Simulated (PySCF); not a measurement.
Gas-phase reaction: t-C₂H₂Cl₂ + 4 C₂H₃ (vinyl) = 2 HCl + 2 C₅H₆ (cyclopentadiene)

Method: PySCF energies (xtb for GFN2) plus ideal-gas RRHO corrections (1 bar). † marks an energy on the PBE0/def2-TZVP geometry and frequencies; other levels use their own. Open shells (unrestricted): C₂H₃ (vinyl) (multiplicity 2); the rest are closed-shell singlets. GFN2 has no spin-polarisation term. Warning, point group unlike the PBE0 one: C₅H₆ (cyclopentadiene) (GFN2-xTB).

PBE0/def2-TZVP gives ΔH°(298 K) = -1091 kJ.

Q: What do BLYP/def2-TZVP†, PBE/def2-SVP, GFN2-xTB give?

A: BLYP/def2-TZVP†: -976 kJ; PBE/def2-SVP: -1114 kJ; GFN2-xTB: -1318 kJ. For scale, ΔH°(298 K) is -1091 kJ at this level, -1109 kJ at ωB97M-V/def2-TZVP†, and runs from -1318 to -976 kJ over the 14 levels computed († marks an energy on the PBE0/def2-TZVP geometry).
